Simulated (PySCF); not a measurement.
Input for PySCF: R-B3LYP/3-21G on hydrogen isocyanide (SMILES [C-]#[NH+]).

```python
from pyscf import gto, scf, dft, mp
from pyscf.data.elements import chemcore

mol = gto.M(
    atom='''
    C    -0.21658715    0.39363787   -1.13054421
    N    -0.11584127    0.33019047    0.02627859
    H    -0.02787827    0.27470161    1.03611601
    ''',
    basis='3-21g',
    charge=0, spin=0, verbose=3, max_memory=1800)
mf = dft.RKS(mol, xc='b3lyp')
mf.conv_tol = 1e-8
mf.max_cycle = 100
mf.kernel()
if not mf.converged:
    mf = mf.newton().run(mf.mo_coeff, mf.mo_occ)
```

Program output:

```
converged SCF energy = -92.8819523943624
```

Self-consistency was reached.

Cost: around 1.1 core-seconds (rough).
